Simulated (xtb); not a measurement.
xtb input (GFN2-xTB):

```bash
xtb mol.xyz --gfn 2 --ohess tight --chrg 1 --uhf 0
```
mol.xyz:
```
3

C      0.31833625     0.15630998     0.02782446
O      0.30546434    -0.98662516     0.00836445
H     -0.59284827     0.78334685    -0.03307407
```

End of the output:

```
optimized geometry written to: xtbopt.xyz

           -------------------------------------------------
          | TOTAL ENERGY               -6.122119655699 Eh   |
          | TOTAL ENTHALPY             -6.102814067780 Eh   |
          | TOTAL FREE ENERGY          -6.125663631100 Eh   |
          | GRADIENT NORM               0.000625689452 Eh/α |
          | HOMO-LUMO GAP               7.202005659820 eV   |
           -------------------------------------------------

------------------------------------------------------------------------
------------------------------------------------------------------------
 total:
 SCF:
 ANC optimizer:
 analytical hessian:
```
